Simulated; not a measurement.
**Molecular dynamics of BH$_{8}$NSi**

Input:

```yaml
crystal:
  periodic: [false, false, false]
  atoms:
    - { symbol: B, position_ang: [0.200923, 0.341464, 0.491471] }
    - { symbol: "N", position_ang: [-0.140231, -0.465166, 1.800789] }
    - { symbol: H, position_ang: [-0.923899, -1.103352, 1.781149] }
    - { symbol: H, position_ang: [0.622774, -0.767758, 2.39075] }
    - { symbol: H, position_ang: [1.378194, 0.506386, 0.302369] }
    - { symbol: H, position_ang: [-0.511063, 0.09222, -0.446664] }
    - { symbol: Si, position_ang: [-0.365849, 2.4796, 0.732291] }
    - { symbol: H, position_ang: [-1.815346, 2.821906, 0.8578] }
    - { symbol: H, position_ang: [0.374717, 3.308121, 1.731921] }
    - { symbol: H, position_ang: [0.089072, 2.877409, -0.628134] }
    - { symbol: H, position_ang: [-0.368195, 0.882171, 1.63316] }
basis:
  gaussian: { orbitals: "6-31G*" }
hamiltonian:
  xc: r2scan
  dispersion: d4
md:
  timestep: 0.5
  n_steps: 200
  ensemble: nve
  temperature: 300.0
  initial_velocities: maxwell_boltzmann
  seed: 11604
```

Command:

```bash
$ dft run input.yaml --threads 1 --pin off --max-ram 2048MiB --backend cpu --events-out ev --progress --plain --runs-dir out
```

It starts at the highest image of a converged band. Of that band: Neighbouring images differ by up to 1.7 eV, so the band resolves the path poorly. A vibrational analysis at the climbing image gives one clearly imaginary mode, 1366i cm⁻¹: a first-order saddle point.

Output, in part (step lines, the closing report, with atoms numbered from 0):

```
md step     0: t =     0.00 fs  T =   300.0 K  F+E_penalty+E_count = -10169.64974304 eV  E_kin = 0.349002 eV  conserved = -10169.30074105 eV  (26 SCF iters)
md step     1: t =     0.50 fs  T =   291.7 K  F+E_penalty+E_count = -10169.63988998 eV  E_kin = 0.339361 eV  conserved = -10169.30052859 eV  (29 SCF iters)
md step     2: t =     1.00 fs  T =   269.1 K  F+E_penalty+E_count = -10169.61317856 eV  E_kin = 0.313098 eV  conserved = -10169.30008029 eV  (29 SCF iters)
md step     3: t =     1.50 fs  T =   238.1 K  F+E_penalty+E_count = -10169.57651130 eV  E_kin = 0.276967 eV  conserved = -10169.29954404 eV  (29 SCF iters)
md step     4: t =     2.00 fs  T =   205.6 K  F+E_penalty+E_count = -10169.53827932 eV  E_kin = 0.239223 eV  conserved = -10169.29905662 eV  (29 SCF iters)
md step     5: t =     2.50 fs  T =   178.3 K  F+E_penalty+E_count = -10169.50616601 eV  E_kin = 0.207444 eV  conserved = -10169.29872225 eV  (29 SCF iters)
md step     6: t =     3.00 fs  T =   160.6 K  F+E_penalty+E_count = -10169.48545476 eV  E_kin = 0.186850 eV  conserved = -10169.29860465 eV  (29 SCF iters)
md step     7: t =     3.50 fs  T =   154.1 K  F+E_penalty+E_count = -10169.47801074 eV  E_kin = 0.179293 eV  conserved = -10169.29871762 eV  (29 SCF iters)
[... lines left out ...]
Total energy: -10171.21047412 eV, -373.7850906299 hartree
Atom 0 at     0.344482    -1.160096     0.917043 Å, force     0.322090    -0.814534    -1.463190 eV/Å
Atom 1 at     0.329371    -2.064394     1.951284 Å, force     0.026269     0.463302     0.921728 eV/Å
Atom 2 at     0.167344    -3.046299     1.954579 Å, force    -0.398499    -0.675717    -0.317087 eV/Å
Atom 3 at     0.507776    -1.704949     2.873891 Å, force     0.218796    -0.122475     0.357610 eV/Å
Atom 4 at     0.799572    -0.113144     1.149526 Å, force    -0.091766     1.045250     0.183353 eV/Å
Atom 5 at     0.105405    -1.523453    -0.217286 Å, force    -0.078986     0.113691     0.313470 eV/Å
Atom 6 at    -0.657178     3.838768     0.478578 Å, force     0.448968     0.401097     0.661166 eV/Å
Atom 7 at     0.106184     5.190016     0.608934 Å, force    -0.165288    -1.071695    -0.598390 eV/Å
Atom 8 at    -0.261389     3.067196     1.712938 Å, force    -0.132519     0.106890    -0.310942 eV/Å
Atom 9 at    -0.471099     2.887285    -0.714536 Å, force    -0.023936     0.879597     0.477487 eV/Å
Atom 10 at    -2.055544     4.316806     0.668114 Å, force    -0.125127    -0.325405    -0.225204 eV/Å
Dipole moment:    -0.012054    -0.307963     0.298059 e Å
```

The steps, from the saved trajectory:

```tsv
time (fs)	T (K)	potential energy less start (eV)	conserved less start (meV/atom)
0	300	0.000	0.00
3	161	0.164	0.19
6	187	0.133	0.09
9	155	0.170	0.11
12	223	0.092	0.13
15	350	-0.058	0.07
18	396	-0.110	0.12
21	538	-0.276	0.08
24	622	-0.373	0.14
27	853	-0.643	0.07
30	1026	-0.843	0.12
33	1182	-1.025	0.08
36	1295	-1.157	0.09
39	1383	-1.258	0.11
42	1495	-1.389	0.09
45	1640	-1.558	0.04
48	1590	-1.499	0.12
51	1544	-1.447	0.06
54	1475	-1.365	0.11
57	1487	-1.379	0.15
60	1630	-1.547	0.03
63	1623	-1.538	0.14
66	1707	-1.636	0.06
69	1626	-1.541	0.10
72	1565	-1.471	0.11
75	1580	-1.488	0.12
78	1630	-1.546	0.09
81	1652	-1.572	0.07
84	1573	-1.480	0.11
87	1509	-1.405	0.12
90	1545	-1.447	0.09
93	1563	-1.468	0.12
96	1635	-1.552	0.08
99	1653	-1.573	0.09
```

The run went to its last step. The conserved energy stayed within 0.2 meV per atom of its start (net change 0.082 meV per atom), so the integration is sound. The kinetic energy rose, since the run started high on the potential surface and went downhill. It ends in pieces (BH4N + H4Si), so much of that is their flight and rotation, not heat. A run of 0.1 ps of so small a system gives no equilibrium averages. The orbitals stay closed-shell, which can raise the energy where a bond breaks towards radicals; this wasn't checked here.

Between its relaxed ends the band would form B1–Si7, N2–H11 and break Si7–H11. These pairs go: B1–Si7 2.22 → 5.12 Å, N2–H11 1.38 → 6.93 Å, Si7–H11 1.83 → 1.49 Å. In the last frame they stand as before the step (other bonds may differ from the relaxed reactants and products). Also parted: B1–H11 1.39 → 5.98 Å. It ends as BH4N + H4Si. Pairs count as bonded within 1.25 times the sum of covalent radii (0.12 Å more for H–H).

Last frame:

```xyz
11
Properties=species:S:1:pos:R:3
B 0.344 -1.160 0.917
N 0.329 -2.064 1.951
H 0.167 -3.046 1.955
H 0.508 -1.705 2.874
H 0.800 -0.113 1.149
H 0.105 -1.524 -0.217
Si -0.657 3.839 0.479
H 0.106 5.190 0.609
H -0.261 3.067 1.713
H -0.471 2.887 -0.715
H -2.055 4.317 0.668
```

The run took 3.9 min on 1 thread of AMD EPYC 9R45 96-Core Processor (Zen 5), with other jobs on the host, peak memory 0.15 GiB.
